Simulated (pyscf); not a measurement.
HO–GaH₂ + ammonia (NH₃) → H₂N–GaH–OH + hydrogen (H₂), a four-centre exchange (singlet surface; Ga–H, H–N broken, Ga–N, H–H formed). Optimised with ωB97X-D3(BJ)/def2-SVP in PySCF. Energies in kcal/mol from the separated reactants.

AM1 to PM7: differences of heats of formation from MOPAC, which are fitted to 298 K values and so differ in kind from electronic energies by zero-point and thermal terms. 

Quick PM6 single points give ΔE‡ = 34.0 kcal/mol and ΔE = -18.6 kcal/mol. What does ωB97M-D3(BJ)/def2-TZVP give, and how far is the quick result from it?

ωB97M-D3(BJ)/def2-TZVP gives ΔE‡ = 19.6 kcal/mol and ΔE = -4.5 kcal/mol. PM6 lies 14.4 kcal/mol over it in the barrier and 14.1 kcal/mol under it in the reaction energy, so on this step it does not hold to within 3.0 kcal/mol. ωB97M-D3(BJ)/def2-TZVP has limits of its own. On the reactant side the descent ends in an adduct with a Ga–N contact (not fully relaxed), 23.2 kcal/mol under the separated species and 40.9 kcal/mol under the saddle at ωB97X-D3(BJ)/def2-TZVP. What is counted as formed (Ga–N) is already present as a longer contact in the reactant adduct; forming that adduct is a step of its own. At the saddle there is also a short Ga–H contact that neither side keeps. This is the saddle that the search found; another between the same sides may lie lower. In the def2 sets elements up to Kr have no core potential.
